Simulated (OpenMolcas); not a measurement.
**triplet SiO, step by step**

We compute a single-point energy (UHF/STO-3G), then a single-point energy (CASSCF(2,2)/STO-3G), then a single-point energy (CASPT2(2,2)/STO-3G), then the energy (NEVPT2(2,2)/STO-3G), then a single-point energy (MRCI(2,2)/STO-3G) of triplet SiO. 

The results are computed with OpenMolcas 26.06.

## (1) The system as given

SiO has 2 atoms, charge 0, and is taken as a triplet. As SMILES of the parent species, `O=[Si]`. The shape is that of a PBE0-D4/def2-TZVP optimisation. That shape belongs to the parent species and isn't relaxed for this state.

Bond lengths: O1–Si2 1.509 Å.

## (2) A single-point energy at UHF/STO-3G (run 1)

Input file struct.xyz:

```xyz
2

O     -0.640700     0.231500    -0.324000
Si     0.640700    -0.231500     0.324000
```

Input file step1.inp:

```
* OSi Hartree-Fock

&GATEWAY
  BasLib=$CurrDir
  Coord=struct.xyz
  Basis=STO-3G
  Group=NoSym

&SEWARD

&SCF
  UHF
  Spin=3
  Scramble=0.25
  PrOrbitals=1 1
```

The basis set STO-3G is read from a file made from the Basis Set Exchange's data (not shown).

The run is started by

```bash
$ export MOLCAS_MEM=1860
$ pymolcas step1.inp > step1.log
```

Log:

```text
--- Start Module: gateway ---
[...]
--- Stop Module: gateway /rc=_RC_ALL_IS_WELL_ ---
--- Start Module: seward ---
[...]
      Basis functions           14
--- Stop Module: seward /rc=_RC_ALL_IS_WELL_ ---
--- Start Module: scf ---
[...]
       Convergence after  33 Iterations
[...]
::    Total SCF energy                               -359.2980077077
[...]
      Total spin, S                                     1.0019086208
[...]
      Total electronic charge=   22.000000
      Total            charge=   -0.000000
[...]
      Dipole Moment (debye):
      Origin of the operator (angstrom)=    0.1746   -0.0631    0.0883
                   X=  2.9286E-01               Y= -1.0582E-01               Z=  1.4810E-01           Total=  3.4482E-01
      Quadrupole Moment (debye*angstrom):
[...]
--- Stop Module: scf /rc=_RC_ALL_IS_WELL_ ---
[...]
```

Run time: 2.2 s. Hardware: 1 thread of Arm Neoverse V1, shared host; peak memory 0.37 GiB.

## (3) The energy at CASSCF(2,2)/STO-3G (run 2)

struct.xyz is that of step 2.

Input file step2.inp:

```
>>> EXPORT MOLCAS_PRINT=2

&GATEWAY
 BasLib=$CurrDir
 Coord=struct.xyz
 Basis=STO-3G
 Group=NoSym

&SEWARD

&RASSCF
 FileOrb=$CurrDir/step1.UnaOrb
 Spin=3
 Nactel=2 0 0
 Inactive=10
 Ras2=2
 OrbListing=Nothing
```

The basis set STO-3G is read from a file made from the Basis Set Exchange's data (not shown).

The run is started by

```bash
$ export MOLCAS_MEM=1860
$ pymolcas step2.inp > step2.log
```

Log:

```text
--- Start Module: gateway ---
[...]
--- Stop Module: gateway /rc=_RC_ALL_IS_WELL_ ---
--- Start Module: seward ---
[...]
      Basis functions           14
--- Stop Module: seward /rc=_RC_ALL_IS_WELL_ ---
--- Start Module: rasscf ---
[...]
      Number of active orbitals                  2
[...]
      Spin quantum number                      1.0
[...]
      Active orbitals                            2
[...]
      Number of CSFs                             1
[...]
      Number of root(s) required                 1
[...]
      Convergence after  6 iterations
[...]
      printout of CI-coefficients larger than  0.05 for root  1
      energy=    -359.296574
      conf/sym  11     Coeff  Weight
             1  uu   1.00000 1.00000
      Natural orbitals and occupation numbers for root  1
      sym 1:   1.000000   1.000000
      ************************************************************************************************************************
      *                                                    Final results                                                     *
[...]
::    RASSCF root number  1 Total energy:   -359.29657387
[...]
      Total electronic charge=   22.000000
      Total            charge=   -0.000000
[...]
      Dipole Moment (debye):
      Origin of the operator (angstrom)=    0.1746   -0.0631    0.0883
                   X=  2.9467E-01               Y= -1.0652E-01               Z=  1.4903E-01           Total=  3.4697E-01
      Quadrupole Moment (debye*angstrom):
[...]
--- Stop Module: rasscf /rc=_RC_ALL_IS_WELL_ ---
[...]
```

It took 1.7 s on 1 thread of Arm Neoverse V1, shared host; peak memory 0.37 GiB.

## (4) The energy at CASPT2(2,2)/STO-3G (run 3)

struct.xyz is that of step 3.

Input file step3.input:

```
* OSi CASPT2
&GATEWAY
BasLib=$CurrDir
Coord=struct.xyz
Basis=STO-3G
Group=NoSym
&SEWARD
&RASSCF
FileOrb=$CurrDir/step2.RasOrb
Spin=3
Nactel=2 0 0
Inactive=10
Ras2=2
OrbListing=Nothing
&CASPT2
Imaginary=0.1
Frozen=6
```

The basis set STO-3G is read from a file made from the Basis Set Exchange's data (not shown).

The run is started by

```bash
$ export MOLCAS_MEM=1860
$ pymolcas step3.input > step3.log
```

Log:

```text
--- Start Module: gateway ---
[...]
--- Stop Module: gateway /rc=_RC_ALL_IS_WELL_ ---
[...]
      Basis functions           14
[...]
--- Start Module: rasscf ---
[...]
      Number of active orbitals                  2
[...]
      Spin quantum number                      1.0
[...]
      Active orbitals                            2
[...]
      Number of CSFs                             1
[...]
      Number of root(s) required                 1
[...]
      Convergence after  4 iterations
[...]
      printout of CI-coefficients larger than  0.05 for root  1
      energy=    -359.296574
      conf/sym  11     Coeff  Weight
             1  uu   1.00000 1.00000
      Natural orbitals and occupation numbers for root  1
      sym 1:   1.000000   1.000000
      ************************************************************************************************************************
      *                                                    Final results                                                     *
[...]
::    RASSCF root number  1 Total energy:   -359.29657387
[...]
      Total electronic charge=   22.000000
      Total            charge=   -0.000000
[...]
      Dipole Moment (debye):
      Origin of the operator (angstrom)=    0.1746   -0.0631    0.0883
                   X=  2.9467E-01               Y= -1.0651E-01               Z=  1.4903E-01           Total=  3.4697E-01
      Quadrupole Moment (debye*angstrom):
[...]
--- Stop Module: rasscf /rc=_RC_ALL_IS_WELL_ ---
--- Start Module: caspt2 ---
[...]
 ###    WARNING: User changed nr of frozen orbitals.                         ###
 ###############################################################################
[...]
      E2 (Variational):          -0.0347731782
      Total energy:            -359.3313470465
[...]
      Reference weight:           0.97994
[...]
::    CASPT2 Root  1     Total energy:   -359.33134705
[...]
--- Stop Module: caspt2 /rc=_RC_ALL_IS_WELL_ ---
[...]
```

Wall time 1.8 s (1 thread of Arm Neoverse V1, shared host); peak memory 0.37 GiB.

## (5) A single-point energy at NEVPT2(2,2)/STO-3G (run 4)

struct.xyz is that of step 4.

Input file step4.input:

```
* OSi NEVPT2

&gateway
  baslib = $CurrDir
  coord = struct.xyz
  basis = STO-3G
  group = NoSym

&seward

&rasscf
  fileorb = $CurrDir/step2.RasOrb
  spin = 3
  nactel = 2 0 0
  inactive = 10
  ras2 = 2
  orblisting = Nothing

&caspt2
  sc-nevpt2
  frozen = 6
```

The basis set STO-3G is read from a file made from the Basis Set Exchange's data (not shown).

The run is started by

```bash
$ export MOLCAS_MEM=1860
$ pymolcas step4.input > step4.log
```

Log:

```text
--- Start Module: gateway ---

                                              &GATEWAY

                       available to each process: 1.9 GB of memory, 1 thread

 Basis Set     1 Label: O.STO-3G
 Basis set is read from library:.
 basistype.tbl is not found

 Basis Set     2 Label: SI.STO-3G
 Basis set is read from library:.
 basistype.tbl is not found

++    Symmetry information:
      ---------------------

                    Character Table for C1

                             E
                    a        1  x, y, xy, Rz, z, xz, Ry, yz, Rx, I
--

++    Basis set information:
      ----------------------

      Basis set label: O.STO-3G.........

[... 152 lines left out ...]
                                         RASSCF iterations: Energy and convergence statistics
[... 19 lines left out ...]
      printout of CI-coefficients larger than  0.05 for root  1
[... 4 lines left out ...]
      Natural orbitals and occupation numbers for root  1
[... 10 lines left out ...]
      RASSCF energy for state  1                   -359.29657387
[... 13 lines left out ...]
      Von Neumann Entropy (Root   1) =  1.00000
[... 57 lines left out ...]
      Spin density orbitals for root   1 are written to the SPDORB.1 file
[... 74 lines left out ...]
 Compute H0 matrices for state    1
[... 4 lines left out ...]
********************************************************************************
  NEVPT2 EQUATION SOLUTION
--------------------------------------------------------------------------------
 ###############################################################################
 ###    Location: AixRd                                                      ###
 ###    File: LUCIEX                                                         ###
 ###    Premature abort while reading buffer from disk                       ###
 ###    End of file reached                                                  ###
 ###############################################################################

--- Stop Module: caspt2 /rc=-6 ---

.########################.
.# Non-zero return code #.
.########################.

    Timing: Wall=1.48 User=1.11 System=0.36
```

It took 1.7 s on 1 thread of Arm Neoverse V1, shared host; peak memory 0.37 GiB.

The program stopped with an error.

## (6) A single-point energy at MRCI(2,2)/STO-3G (run 5)

struct.xyz is that of step 5.

Input file step5.inp:

```
* OSi MRCI
>>> EXPORT MOLCAS_PRINT=2

&GATEWAY
 BasLib=$CurrDir
 Coord=struct.xyz
 Basis=STO-3G
 Group=NoSym

&SEWARD

&RASSCF
 FileOrb=$CurrDir/step2.RasOrb
 Spin=3
 Nactel=2 0 0
 Inactive=10
 Ras2=2
 OrbListing=Nothing

&MOTRA
 LumOrb
 Frozen=6

&GUGA
 Electrons=10
 Spin=3
 Inactive=4
 Active=2
 CIAll=1

&MRCI
 SDCI
```

The basis set STO-3G is read from a file made from the Basis Set Exchange's data (not shown).

The run is started by

```bash
$ export MOLCAS_MEM=1860
$ pymolcas step5.inp > step5.log
```

Log:

```text
--- Start Module: gateway ---
[...]
--- Stop Module: gateway /rc=_RC_ALL_IS_WELL_ ---
[...]
      Basis functions           14
[...]
      Number of active orbitals                  2
[...]
      Spin quantum number                      1.0
[...]
      Active orbitals                            2
[...]
      Number of CSFs                             1
[...]
      Number of root(s) required                 1
[...]
      Convergence after  4 iterations
[...]
      printout of CI-coefficients larger than  0.05 for root  1
      energy=    -359.296574
      conf/sym  11     Coeff  Weight
             1  uu   1.00000 1.00000
      Natural orbitals and occupation numbers for root  1
      sym 1:   1.000000   1.000000
      ************************************************************************************************************************
      *                                                    Final results                                                     *
[...]
::    RASSCF root number  1 Total energy:   -359.29657387
[...]
      Dipole Moment (debye):
      Origin of the operator (angstrom)=    0.1746   -0.0631    0.0883
                   X=  2.9467E-01               Y= -1.0651E-01               Z=  1.4903E-01           Total=  3.4697E-01
      Quadrupole Moment (debye*angstrom):
[...]
      *** WARNING: Default frozen orbitals is overwritten by user input.
      *** Default values:   3
[...]
--- Start Module: guga ---
[...]
--- Stop Module: guga /rc=_RC_ALL_IS_WELL_ ---
--- Start Module: mrci ---
[...]
       (But an ACPF correction will be computed)
       USE THE DEFAULT ACPF G-VALUE GFAC=  0.20000000000000001
[...]
                      CI ENERGY:  -359.34660339
[...]
                ACPF CORRECTION:    -0.00622730
[...]
      Total electronic charge=   22.000000
      Total            charge=   -0.000000
[...]
     ACPF CORRECTION:     -0.00622730
[...]
  CI State   1     Total energy:   -359.34660339     QDav:     -0.00803413     QACPF:     -0.00622730
[...]
--- Stop Module: mrci /rc=_RC_ALL_IS_WELL_ ---
[...]
```

It took 1.8 s on 1 thread of Arm Neoverse V1, shared host; peak memory 0.37 GiB.

## (7) Results

| quantity | value |
| --- | --- |
| run 1, UHF/STO-3G: total energy | -359.29801 Eh |
| run 1, UHF/STO-3G: dipole moment | 0.34 D |
| run 1, UHF/STO-3G: HOMO energy (highest over α and β) | -3.31 eV |
| run 1, UHF/STO-3G: LUMO energy (lowest over α and β) | 5.90 eV |
| run 1, UHF/STO-3G: ⟨S²⟩ | 2.006 |
| run 2, CASSCF(2,2)/STO-3G: total energy | -359.29657 Eh |
| run 2, CASSCF(2,2)/STO-3G: dipole moment (CASSCF density) | 0.35 D |
| run 3, CASPT2(2,2)/STO-3G: total energy | -359.33135 Eh |
| run 3, CASPT2(2,2)/STO-3G: dipole moment (CASSCF density) | 0.35 D |
| run 5, MRCI(2,2)/STO-3G: total energy | -359.34660 Eh |
| run 5, MRCI(2,2)/STO-3G: dipole moment (CASSCF density) | 0.35 D |
| run 4, NEVPT2(2,2)/STO-3G | no result (crashed) |

1 of the 5 runs gave no usable result.
